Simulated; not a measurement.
Input for the program: R-wB97X-V/def2-TZVPPD on CH2O (SMILES C=O) with ghost functions, monomers drawn apart or pushed together. Files ending in .json are basis or fitting sets from the Basis Set Exchange.

Input:
```yaml
crystal:
  periodic: [false, false, false]
  atoms:
    - {symbol: C, position_ang: [0.17191962, 0.23390376, -0.28015803]}
    - {symbol: O, position_ang: [-0.81601692, -0.03472223, 0.34573301]}
    - {symbol: H, position_ang: [1.15052900, 0.38757413, 0.21128807]}
    - {symbol: H, position_ang: [0.15313179, 0.34125618, -1.38118745]}
basis:
  gaussian:
    orbitals: def2-TZVPPD.json
    ghost_atoms:
      - {symbol: C, position_ang: [-1.36701651, -0.63580347, 5.03887970]}
      - {symbol: Si, position_ang: [0.42271650, -0.16812147, 4.75125437]}
      - {symbol: H, position_ang: [-1.44064135, -1.61742505, 5.51082473]}
      - {symbol: H, position_ang: [-1.90178450, -0.66599727, 4.08970600]}
      - {symbol: H, position_ang: [-1.85754277, 0.08904392, 5.69132751]}
      - {symbol: H, position_ang: [1.16071897, -0.12299823, 6.04021684]}
      - {symbol: H, position_ang: [0.54358862, 1.16971537, 4.12169928]}
      - {symbol: H, position_ang: [1.11079370, -1.15201960, 3.87950158]}
hamiltonian:
  xc: {name: wB97X-V}
scf: {lower_state_search: off}
```

It printed:

```
Functional definition: wB97X-V
[...]
these checks for a lower state are left out or cut short: stability, starts, cluster_reference, orbital_swaps, neighbouring_geometries, increment
integrals: 0.29 GiB planned
1246 factors; their error is unknown
integrals: 0.32 GiB planned
413 factors; integrals over basis functions are off by at most 3.8e-5 eV
mean field: 1.52 GiB planned
mean field evaluation 1: about -3113.4611 eV, gradient 3.9e1 eV
mean field evaluation 2: about -3111.6383 eV, gradient 5.3e1 eV
mean field evaluation 4: about -3116.0228 eV, gradient 1.2e0 eV
mean field evaluation 8: about -3116.0253 eV, gradient 3.9e-1 eV
mean field evaluation 16: about -3116.0255 eV, gradient 4.7e-6 eV
mean field -3116.02546918 eV, -114.5118238744 hartree, gradient 4.7e-6 eV, S^2 0.000000; 0 other end points of the search recorded, 0 dependent functions left out
reference -3116.02546731 eV, -114.5118238058 hartree; 8, 8 occupied and 290, 290 virtual orbitals, 1246 factors
Total energy: -3116.02546731 eV, -114.5118238058 hartree
Checks for a lower state left out: stability, starts, cluster_reference, orbital_swaps, neighbouring_geometries, increment
```

Self-consistency was reached.

Cost: around 7 core-seconds (rough).
